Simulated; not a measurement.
**RuC₃H₂O₃, triplet: from triple and quadruple zeta to the limit**

```
atom    x (Å)    y (Å)    z (Å)
  Ru  -0.3288   0.4290   0.2366
   C  -1.5266   0.6675  -1.2190
   O  -2.2473   0.8133  -2.0955
   C   0.8941   1.8902  -0.1962
   O   1.5838   2.7447  -0.5153
   C  -1.4416  -0.7731   1.3030
   O  -2.1298  -1.4901   1.8686
   H   0.8774  -0.8166  -0.1293
   H   0.3587  -0.7967  -0.8291
```

UHF determinant, valence electrons correlated, core potentials past Kr. Energies in eV.

```json
{"set": "def2-TZVPP", "X": "3", "functions": "270", "Hartree–Fock": "-11799.2826", "MP2 correlation": "-41.0549", "CCSD(T) correlation": "-41.9107", "time": "19 s on 1 × NVIDIA H100 80GB HBM3 with 2 threads of AMD EPYC 7R13 Processor (Zen 3), with other jobs on the host"}
{"set": "def2-QZVPP", "X": "4", "functions": "490", "Hartree–Fock": "-11799.7843", "MP2 correlation": "-43.8021", "CCSD(T) correlation": "-44.4658", "time": "6.6 min on 1 × NVIDIA H100 80GB HBM3 with 2 threads of AMD EPYC 7R13 Processor (Zen 3) (shared host)"}
```

Hartree–Fock is taken to follow E(X) = E∞ + A·exp(−7.88·√X), correlation E(X) = E∞ + B·X^−2.97.

Cautions: no spin-orbit coupling; outer-core shells of the metal frozen; higher spins were not checked.

Question: Work out the CCSD(T) energy at the limit, and how far the shortcut misses it that extrapolates MP2 and adds CCSD(T) minus MP2 from the smaller set.

Answer: Hartree–Fock: E∞ = E4 + 0.1377·(E4 − E3) = -11799.8534. Correlation: E∞ = E4 + 0.7407·(E4 − E3) = -46.3584 for CCSD(T) and -45.8371 for MP2. The limit is -11846.2118 eV, 1.962 eV below def2-QZVPP. The shortcut gives a correlation energy of -45.8371 + (-0.8558) = -46.6929, 335 meV lower than the direct value.

The exponents were fitted on light atoms, and def2 sets of heavy atoms don't grow evenly, so the limit is rough here.
